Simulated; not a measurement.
We consider chalcopyrite AgAlSe₂, described by r²SCAN+rVV10 (plane waves, PAW).

Numerical settings: plane-wave cutoff 560 eV, 8×8×8 k mesh, Fermi–Dirac smearing 0.01 eV, no spin polarisation, scalar-relativistic PAW data made under PBE.

Results at a series of volumes:

```tsv
V (Å³/atom)	E − E_lowest (meV/atom)
23.295	8.06
23.780	1.94
24.265	0.00
24.751	1.82
25.236	6.99
```

Q: Estimate the bulk modulus and its pressure derivative from these points.

A: V0 = 24.264 Å³/atom, B0 = 61.8 GPa, B′ = 4.6 (fit to the energies at full precision).

Shape and atoms are relaxed at each volume.

Note: the bulk modulus comes from volumes at which shape and atoms were relaxed.

Computed values are for the static lattice.

It cost around 60 core-minutes (rough) of CPU time.

The program is a quantum-chemistry and plane-wave code.
